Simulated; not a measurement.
AlPd: from a trial structure to a relaxed crystal

Level of theory: DFT PBE, scalar-relativistic, plane waves, PAW. Cutoff 420 eV, Γ-centred k mesh, Gaussian smearing, no spin polarisation in the final step.

AlPd was placed on the CuPt (L1_1) structure type (R-3m, No. 166), with Al in place of Cu, Pd in place of Pt, at a guessed volume.

```
Al Pd
1.0
     1.37034    0.79117    4.36480
    -1.37034    0.79117    4.36480
     0.00000   -1.58234    4.36480
Al Pd
1 1
Direct
  0.00000 0.00000 0.00000
  0.50000 0.50000 0.50000
```

Cell and atoms relax at zero pressure; the relaxation can't lower the symmetry of the start. After a coarse first stage the cell is made exact in the group found at 0.06 Å.

Formation energies are uncorrected and refer to the elements' standard structures at the same level.

Task: Describe the relaxed structure.

Result: It keeps R-3m (No. 166). The result has the CuPt (L1_1) structure. Conventional cell: a = 2.924 Å, c = 12.169 Å. Al has 6 Pd at 2.64 Å and 6 Al at 2.92 Å; around Pd lie 6 Al at 2.64 Å and 6 Pd at 2.92 Å.

```xyz
2
Lattice="1.4622 0.8442 4.0564 -1.4622 0.8442 4.0564 0.0000 -1.6884 4.0564" Properties=species:S:1:pos:R:3 pbc="T T T"
Al    0.0000    0.0000    0.0000
Pd    0.0000    0.0000    6.0847
```

Task: What are its volume, energy, density and gap?

Result: The volume per atom is 15.02 Å³ and the density is 7.37 g/cm³. The energy over the elements is -0.71 eV/atom and the gap on the 24×24×24 mesh is 0 eV (a metal).

The final run used a 24×24×24 mesh on its 2-atom cell and 0.10 eV smearing. The k mesh leaves about 4 meV/atom of noise in metals. Symmetry constrained the relaxation, so the result can be a saddle point. The steps took about 3 core-minutes in all.

Hardware for the timed run behind this: one thread of Arm Neoverse V1. The host was shared with other jobs. The program was a development build.
